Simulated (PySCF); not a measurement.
CH3S, charge +1, triplet, geometry from GFN2-xTB of the parent state (a state made from the parent by changing its charge; the spin is typed, not shown lowest).

Input for PySCF:
```python
from pyscf import gto, scf, mp

mol = gto.Mole()
mol.atom = '''
    C    -1.104298   -0.033029   -0.002672
    S     0.687163    0.020553    0.001663
    H    -1.436201   -0.647450   -0.835764
    H    -1.446032   -0.462069    0.935869
    H    -1.486597    0.978850   -0.110675
'''
mol.basis = 'sto-3g'
mol.charge = 1
mol.spin = 2
mol.verbose = 4
mol.build()

mf = scf.UHF(mol)
mf.kernel()

pt = mp.MP2(mf)
pt.kernel()
print('E(MP2) = %.10f' % pt.e_tot)
mf.analyze()
```

Q: What MP2 correlation energy does MP2/STO-3G (PySCF) give?

A: -0.0640 Eh

Q: Estimate the number of basis functions that MP2/STO-3G returns for this input.

A: 17

Q: What is the computed SCF-reference HOMO energy (MP2/STO-3G)?

A: -19.68 eV

Q: What is the computed SCF-reference <S^2> (MP2/STO-3G)?

A: 2.014

Q: Predict the total energy from MP2/STO-3G.

A: -432.1673 Eh

These values belong to the state on which the SCF converged, which isn't shown to be the lowest.
